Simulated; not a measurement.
Surface energy of relaxed, unreconstructed slabs of bcc Nb (J/m²), each level at its own lattice constant:

| face | atoms in the slab | LDA | PBE | PBEsol | r²SCAN |
|---|---|---|---|---|---|
| (100) | 8 | 2.74 | 2.32 | 2.60 | 2.43 |
| (110) | 6 | 2.40 | 2.09 | 2.32 | 2.23 |
| (111) | 18 | 2.72 | 2.36 | 2.63 | 2.50 |
| (211) | 12 | ? | 2.36 | 2.63 | 2.52 |

Estimate the withheld value from the ratio of LDA and PBE on the other faces.

Ratios: (100) 1.181, (110) 1.148, (111) 1.153; mean 1.161. For the (211) face: 2.36 × 1.161 = 2.74 J/m². The run gives 2.72 J/m².

The lowest value belongs to the (110) face at every level.

The program's density-functional and Hartree–Fock values are scalar-relativistic unless marked +SOC, with PAW data made under PBE.

The program is an electronic-structure code.
